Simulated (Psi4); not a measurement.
# Si2H6O (disiloxane), step by step

Aim: a structure relaxation (singlet Si2H6O, PBE/def2-SVPD), then a single-point energy (doublet Si2H6O+, UPBE/def2-SVPD), then a single-point energy (doublet Si2H6O+, UPBE/def2-SVPD), then a structure relaxation (doublet Si2H6O+, UPBE/def2-SVPD), then a structure relaxation (doublet Si2H6O+, UPBE/def2-SVPD) of H6OSi2. 

The results are computed with Psi4 1.11.

### Step 1. Starting point

The species is Si2H6O (9 atoms), meant as a singlet with charge 0. SMILES: `[SiH3]O[SiH3]`. Geometry: relaxed at PBE0-D4/def2-TZVP. The run starts from this shape.

Bond lengths: Si1–O2 1.634 Å, O2–Si3 1.634 Å, Si1–H4 1.487 Å, Si1–H5 1.483 Å, Si1–H6 1.487 Å, Si3–H7 1.483 Å, Si3–H8 1.486 Å, Si3–H9 1.487 Å. Some angles: Si1–O2–Si3 147.2°, O2–Si1–H4 110.2°, O2–Si1–H5 108.3°, O2–Si1–H6 110.2°, O2–Si3–H7 108.3°, O2–Si3–H8 110.2°, O2–Si3–H9 110.2°, H4–Si1–H5 109.6°, H4–Si1–H6 109.0°, H5–Si1–H6 109.6°.

### Step 2. A geometry optimisation at PBE/def2-SVPD (density fitting) (run 1)

File input.inp:

```
memory 1600 mb

molecule {
  0 1
  Si
  O 1 r2
  Si 2 r3 1 a3
  H 1 r4 2 a4 3 d4
  H 1 r5 4 a5 2 d5
  H 1 r6 5 a6 4 d6
  H 3 r7 2 a7 1 d7
  H 3 r8 7 a8 2 d8
  H 3 r9 7 a9 8 d9

  r2 = 1.633832
  r3 = 1.633825
  a3 = 147.20398
  r4 = 1.486506
  a4 = 110.17129
  d4 = -62.13544
  r5 = 1.482573
  a5 = 109.61905
  d5 = 119.02728
  r6 = 1.486608
  a6 = 109.63374
  d6 = -119.57661
  r7 = 1.482573
  a7 = 108.25491
  d7 = -177.9811
  r8 = 1.486499
  a8 = 109.61973
  d8 = 120.20271
  r9 = 1.486625
  a9 = 109.63335
  d9 = 119.57622
  symmetry c1
}

set basis def2-SVPD
set reference rks

e_tot, wfn = optimize('pbe', return_wfn=True)
```

The run is started by

```console
psi4 input.inp input.out -n 1
```

input.out:

```text
Psi4 1.11 release

gradient() will perform analytic gradient computation.

   => Loading Basis Set <=

    Name: DEF2-SVPD
    Role: ORBITAL
    Keyword: BASIS

         ---------------------------------------------------------
                                   SCF
                              RKS Reference
                        1 Threads,   1525 MiB Core
         ---------------------------------------------------------

  ==> Geometry <==

    Molecular point group: c1
    Full point group: C1

    Geometry (in Angstrom), charge = 0, multiplicity = 1:

       Center              X                  Y                   Z               Mass
    ------------   -----------------  -----------------  -----------------  -----------------
         SI           0.000010203196     0.361734045124    -1.527378779566    27.976926534650
         O            0.000010203196     0.361734045124     0.106453220434    15.994914619570
         SI           0.000010203196    -0.523226971661     1.479853427728    27.976926534650
[... 5 lines of this table left out ...]
         H           -1.184644542421    -1.420802019156     1.511571851816     1.007825032230

  Running in c1 symmetry.

  Rotational constants: A =      1.17031  B =      0.09971  C =      0.09820 [cm^-1]
  Rotational constants: A =  35084.94560  B =   2989.26778  C =   2943.99515 [MHz]
  Nuclear repulsion =  159.419023978073966

  Charge       = 0
  Multiplicity = 1
  Electrons    = 42
  Nalpha       = 21
  Nbeta        = 21

  ==> Algorithm <==

  SCF Algorithm Type is DF.
  DIIS enabled.
  MOM disabled.
  Fractional occupation disabled.
  Guess Type is SAD.
  Energy threshold   = 1.00e-08
  Density threshold  = 1.00e-08
  Integral threshold = 1.00e-12

  ==> Primary Basis <==

  Basis Set: DEF2-SVPD
    Blend: DEF2-SVPD
    Number of shells: 53
    Number of basis functions: 119
    Number of Cartesian functions: 125
    Spherical Harmonics?: true
    Max angular momentum: 2

  ==> DFT Potential <==

   => LibXC <=

    Version 7.1.2

   => Composite Functional: PBE <=

    PBE GGA Exchange-Correlation Functional

    Deriv               =              1
    GGA                 =           TRUE
    Meta                =          FALSE

    Exchange Hybrid     =          FALSE
    MP2 Hybrid          =          FALSE

   => Exchange Functionals <=

    1.0000     XC_GGA_X_PBE

   => Correlation Functionals <=

    1.0000     XC_GGA_C_PBE

   => LibXC Density Thresholds  <==

    XC_GGA_C_PBE:  1.00E-12
    XC_GGA_X_PBE:  1.00E-15

   => Molecular Quadrature <=

    Radial Scheme          =       TREUTLER
    Pruning Scheme         =           NONE
    Nuclear Scheme         =       TREUTLER

    Blocking Scheme        =         OCTREE
    BS radius alpha        =              1
    Pruning alpha          =              1
    Radial Points          =             75
    Spherical Points       =            302
    Total Points           =         195542
    Total Blocks           =           1514
    Max Points             =            256
    Max Functions          =            118
    Weights Tolerance      =       1.00E-15

   => Loading Basis Set <=

    Name: (DEF2-SVPD AUX)
    Role: JKFIT
    Keyword: DF_BASIS_SCF

  ==> Integral Setup <==

  DFHelper Memory: AOs need 0.050 GiB; user supplied 0.537 GiB.
  SCF_SUBTYPE=INCORE selected. In-core MEM_DF algorithm will be used.
  Using in-core AOs.

  ==> MemDFJK: Density-Fitted J/K Matrices <==

    J tasked:                   Yes
    K tasked:                    No
    wK tasked:                   No
    Memory [MiB]:               549
    Algorithm:                 Core
    Schwarz Cutoff:           1E-12
    Mask sparsity (%):       1.4547
    Fitting Condition:        1E-10

   => Auxiliary Basis Set <=

  Basis Set: (DEF2-SVPD AUX)
    Blend: DEF2-UNIVERSAL-JKFIT
    Number of shells: 137
    Number of basis functions: 441
    Number of Cartesian functions: 523
    Spherical Harmonics?: true
    Max angular momentum: 4

  Cached 100.0% of DFT collocation blocks in 0.581 [GiB].

  Minimum eigenvalue in the overlap matrix is 2.3302483175E-04.
  Reciprocal condition number of the overlap matrix is 2.9574359091E-05.
    Using symmetric orthogonalization.

  ==> Pre-Iterations <==

  SCF Guess: Superposition of Atomic Densities via on-the-fly atomic UHF (no occupation information).

   -------------------------
    Irrep   Nso     Nmo
   -------------------------
     A        119     119
   -------------------------
    Total     119     119
   -------------------------

  ==> Iterations <==

                           Total Energy        Delta E     RMS |[F,P]|

   @DF-RKS iter SAD:  -656.82717830514264   -6.56827e+02   0.00000e+00
   @DF-RKS iter   1:  -656.97104473288482   -1.43866e-01   6.57233e-03 ADIIS/DIIS
   @DF-RKS iter   2:  -655.47417063135697    1.49687e+00   1.62290e-02 ADIIS/DIIS
   @DF-RKS iter   3:  -657.22770759321043   -1.75354e+00   8.39312e-04 ADIIS/DIIS
   @DF-RKS iter   4:  -657.23397762906302   -6.27004e-03   3.89152e-04 ADIIS/DIIS
   @DF-RKS iter   5:  -657.23529638618777   -1.31876e-03   7.38123e-05 DIIS
   @DF-RKS iter   6:  -657.23534907352337   -5.26873e-05   1.51491e-05 DIIS
   @DF-RKS iter   7:  -657.23535052719387   -1.45367e-06   3.78911e-06 DIIS
   @DF-RKS iter   8:  -657.23535063192912   -1.04735e-07   7.76737e-07 DIIS
   @DF-RKS iter   9:  -657.23535063627685   -4.34773e-09   1.79124e-07 DIIS
   @DF-RKS iter  10:  -657.23535063646239   -1.85537e-10   1.98865e-08 DIIS
   @DF-RKS iter  11:  -657.23535063646500   -2.61480e-12   1.87166e-09 DIIS
  Energy and wave function converged.

  ==> Post-Iterations <==

[... 34 lines left out ...]
    Nuclear Repulsion Energy =            159.4190239780739660
[... 4 lines left out ...]
    VV10 Nonlocal Energy =                  0.0000000000000000
[... 91 lines left out ...]
    Weights Tolerance      =       1.00E-15
[... 163 lines left out ...]
    Weights Tolerance      =       1.00E-15
[... 61 lines left out ...]
   @DF-RKS iter   3:  -657.23810488195807   -5.07085e-03   7.17466e-05 DIIS
[... 4 lines left out ...]
   @DF-RKS iter   8:  -657.23816211738404   -2.52385e-11   9.27599e-09 DIIS
[... 18 lines left out ...]
    One-Electron Energy =               -1220.3048304108187949
[... 4 lines left out ...]
    Total Energy =                       -657.2381621173840358
[... 107 lines left out ...]
	                                 ==> Convergence Check <==
[... 135 lines left out ...]
                           Total Energy        Delta E     RMS |[F,P]|
[... 5 lines left out ...]
   @DF-RKS iter   4:  -657.23831623677052   -1.90408e-06   2.02333e-06 DIIS
[... 10 lines left out ...]
    Final Occupation by Irrep:
[... 12 lines left out ...]
    DFT Exchange-Correlation Energy =     -52.2044271451479602
[... 18 lines left out ...]
 Dipole Y            :          1.0381162           -1.1795534           -0.1414371
[... 98 lines left out ...]
	   Step    Total Energy     Delta E     Max Force     RMS Force      Max Disp      RMS Disp
[... 120 lines left out ...]
   @DF-RKS iter   1:  -657.23834973072189   -5.17169e-04   1.23150e-05 DIIS
[... 4 lines left out ...]
   @DF-RKS iter   6:  -657.23835152240417   -1.66551e-10   2.42233e-08 DIIS
[... 18 lines left out ...]
    Nuclear Repulsion Energy =            155.8666589943358929
[... 4 lines left out ...]
    VV10 Nonlocal Energy =                  0.0000000000000000
[... 60 lines left out ...]
    Weights Tolerance      =       1.00E-15
[... 152 lines left out ...]
    Weights Tolerance      =       1.00E-15
[... 35 lines left out ...]
   @DF-RKS iter   3:  -657.23841331777771   -6.78300e-05   1.25231e-05 DIIS
[... 4 lines left out ...]
   @DF-RKS iter   8:  -657.23841482148305    0.00000e+00   3.24424e-09 DIIS
[... 18 lines left out ...]
    One-Electron Energy =               -1219.3878699883352965
[... 4 lines left out ...]
    Total Energy =                       -657.2384148214830475
[... 107 lines left out ...]
	                                 ==> Convergence Check <==
[... 135 lines left out ...]
                           Total Energy        Delta E     RMS |[F,P]|
[... 5 lines left out ...]
   @DF-RKS iter   4:  -657.23852083075201   -1.23457e-05   5.99343e-06 DIIS
[... 4 lines left out ...]
  Energy and wave function converged.
[... 18 lines left out ...]
    Two-Electron Energy =                 458.7791983955467572
[... 18 lines left out ...]
 Dipole X            :          0.0003510           -0.0008728           -0.0005218
[... 94 lines left out ...]
	Measures of convergence in internal coordinates in au.
[... 124 lines left out ...]
   @DF-RKS iter   0:  -657.23843283781946   -6.57238e+02   3.15244e-04
[... 4 lines left out ...]
   @DF-RKS iter   5:  -657.23853248947114   -3.43136e-08   3.13621e-07 DIIS
[... 10 lines left out ...]
    Final Occupation by Irrep:
[... 12 lines left out ...]
    DFT Exchange-Correlation Energy =     -52.2009780718780902
[... 18 lines left out ...]
 Dipole Y            :          1.2667909           -1.4405904           -0.1737996
[... 98 lines left out ...]
	   Step    Total Energy     Delta E     Max Force     RMS Force      Max Disp      RMS Disp
[... 120 lines left out ...]
   @DF-RKS iter   1:  -657.23853255293784   -3.31190e-04   6.22081e-06 DIIS
[... 4 lines left out ...]
   @DF-RKS iter   6:  -657.23853282533003   -5.79803e-12   6.75818e-09 DIIS
[... 39 lines left out ...]
    One-Electron Energy =               -1220.3514782969307362
[... 4 lines left out ...]
    Total Energy =                       -657.2385328253300258
[... 1 line left out ...]
Computation Completed

Properties will be evaluated at   0.000000,   0.000000,   0.000000 [a0]

Properties computed using the SCF density matrix

 Multipole Moments:

 ------------------------------------------------------------------------------------
     Multipole            Electronic (a.u.)      Nuclear  (a.u.)        Total (a.u.)
 ------------------------------------------------------------------------------------

 L = 1.  Multiply by 2.5417464519 to convert [e a0] to [Debye]
 Dipole X            :          0.0003033           -0.0008560           -0.0005526
 Dipole Y            :          1.2646853           -1.4376555           -0.1729702
 Dipole Z            :          0.4732060           -0.5379243           -0.0647182
 Magnitude           :                                                    0.1846820

 ------------------------------------------------------------------------------------

	total time  =          6 seconds =       0.10 minutes

         ------------------------------------------------------------
                                   SCF GRAD
         ------------------------------------------------------------

  ==> Geometry <==

    Molecular point group: c1
    Full point group: C1

    Geometry (in Angstrom), charge = 0, multiplicity = 1:

       Center              X                  Y                   Z               Mass
    ------------   -----------------  -----------------  -----------------  -----------------
         SI           0.000012798913     0.451414541145    -1.515583302891    27.976926534650
         O            0.000012798913     0.451414541145     0.168904415683    15.994914619570
         SI           0.000012798913    -0.654339336097     1.439655586037    27.976926534650
[... 5 lines of this table left out ...]
         H           -1.202973099389    -1.552107085774     1.345601248202     1.007825032230

  Nuclear repulsion =  156.455383425280331

   => Molecular Quadrature <=

    Radial Scheme          =       TREUTLER
    Pruning Scheme         =           NONE
    Nuclear Scheme         =       TREUTLER

    Blocking Scheme        =         OCTREE
    BS radius alpha        =              1
    Pruning alpha          =              1
    Radial Points          =             75
    Spherical Points       =            302
    Total Points           =         195699
    Total Blocks           =           1535
    Max Points             =            256
    Max Functions          =            118
    Weights Tolerance      =       1.00E-15

  -Total Gradient:
     Atom            X                  Y                   Z
    ------   -----------------  -----------------  -----------------
       1       -0.000012024081     0.000058556133     0.000019999461
       2        0.000024546364     0.000011255394     0.000004055283
       3       -0.000012005979     0.000057116159     0.000023475956
[... 5 lines of this table left out ...]
       9        0.000008348121    -0.000007171316    -0.000000118527

	total time  =          3 seconds =       0.05 minutes

    			-----------------------------------------

    			 OPTKING 3.0: for geometry optimizations

    			        with contributions from

    			-----------------------------------------

	                            ===> Fragment 1 <==

	 Z (Atomic Numbers)          Masses                          Geom
	      14.000000            27.976927          0.00002419  0.85304985 -2.86403736
	       8.000000            15.994915          0.00002419  0.85304985  0.31918309
	      14.000000            27.976927          0.00002419 -1.23652214  2.72055477
[... 5 lines of this table left out ...]
	       1.000000             1.007825         -2.27328969 -2.93305731  2.54281783

	 - Coordinate -           - BOHR/RAD -       - ANG/DEG -
	 R(1,2)           =         3.183220           1.684488
	 R(1,4)           =         2.841922           1.503880
	 R(1,5)           =         2.831964           1.498611
[... 23 lines of this table left out ...]
	 D(3,2,1,6)       =         1.020074          58.445931

	        --- Internal Coordinate Step in ANG or DEG, aJ/ANG or AJ/DEG ---
	-------------------------------------------------------------------------------
	           Coordinate      Previous         Force          Change          New
	           ----------      --------        ------          ------        ------
	               R(1,2)       1.68449       -0.00000        0.00005       1.68454
	               R(1,4)       1.50388       -0.00006       -0.00002       1.50386
	               R(1,5)       1.49861       -0.00001       -0.00000       1.49861
[... 23 lines of this table left out ...]
	           D(3,2,1,6)      58.44593        0.00000        0.02869      58.47462
	-------------------------------------------------------------------------------

	                                 ==> Convergence Check <==

	Measures of convergence in internal coordinates in au.

	Criteria marked as inactive (o), active & met (*), and active & unmet ( ).

	----------------------------------------------------------------------------------------------
	   Step    Total Energy     Delta E     Max Force     RMS Force      Max Disp      RMS Disp
	----------------------------------------------------------------------------------------------
	  Convergence Criteria     1.00e-06 *    3.00e-04 *             o    1.20e-03 *             o
	----------------------------------------------------------------------------------------------
	     8    -657.23853283   -3.35e-07 *    3.82e-05 *    1.49e-05 o    8.76e-04 *    2.70e-04 o  ~
	----------------------------------------------------------------------------------------------

Next Geometry in Ang
	Fragment 1 (Ang)

	   Si  -0.0000011981   0.4513109050  -1.5153934027
	    O  -0.0001813945   0.4520486575   0.1691416862
	   Si  -0.0000028248  -0.6542926390   1.4394441686
[... 5 lines of this table left out ...]
	    H  -1.2031126563  -1.5518426492   1.3451966568

    Final optimized geometry and variables:
    Molecular point group: c1
    Full point group: C1

    Geometry (in Angstrom), charge = 0, multiplicity = 1:

    SI
    O             1          r2
    SI            2          r3      1          a3
    H             1          r4      2          a4      3          d4
    H             1          r5      4          a5      2          d5
    H             1          r6      5          a6      4          d6
    H             3          r7      2          a7      1          d7
    H             3          r8      7          a8      2          d8
    H             3          r9      7          a9      8          d9

    a3        =  138.9715894721
    a4        =  110.1546892430
    a5        =  110.0534310695
    a6        =  110.0788148210
    a7        =  107.2583693294
    a8        =  110.0534395533
    a9        =  110.0788027575
    d4        =  -61.9812798835
    d5        =  118.0606263544
    d6        = -120.3099518530
    d7        = -178.2409121866
    d8        =  119.8337631148
    d9        =  120.3100060057
    r2        =    1.6844877186
    r3        =    1.6844881044
    r4        =    1.5038801766
    r5        =    1.4986108130
    r6        =    1.5039970087
    r7        =    1.4986108674
    r8        =    1.5038796516
    r9        =    1.5039974143

    Psi4 run time: 0:01:10.83

[set-up sections that repeat, and orbital energies of the middle runs, are left out above]
```

The script printed:

```text
Optimizer: Optimization complete!
```

Wall time 73 s (1 thread of AMD EPYC 7R43 (Zen 3), shared host); peak memory 0.91 GiB.

Steps, from the record of the run:

```
step  energy from the first frame kept (eV)  largest force (eV/Å)
   0                                 0.0000                1.1746
   1                                -0.0765                0.3774
   2                                -0.0807                0.1039
   3                                -0.0817                0.0670
   4                                -0.0834                0.0464
   5                                -0.0863                0.0184
   6                                -0.0866                0.0047
   7                                -0.0866                0.0032
```

After the run. Bond lengths: Si1–O2 1.684 Å, O2–Si3 1.684 Å, Si1–H4 1.504 Å, Si1–H5 1.499 Å, Si1–H6 1.504 Å, Si3–H7 1.499 Å, Si3–H8 1.504 Å, Si3–H9 1.504 Å. Some angles: Si1–O2–Si3 139.0°, O2–Si1–H4 110.2°, O2–Si1–H5 107.3°, O2–Si1–H6 110.2°, O2–Si3–H7 107.3°, O2–Si3–H8 110.2°, O2–Si3–H9 110.2°, H4–Si1–H5 110.1°, H4–Si1–H6 109.1°, H5–Si1–H6 110.1°.

[end of part 1 of 3]
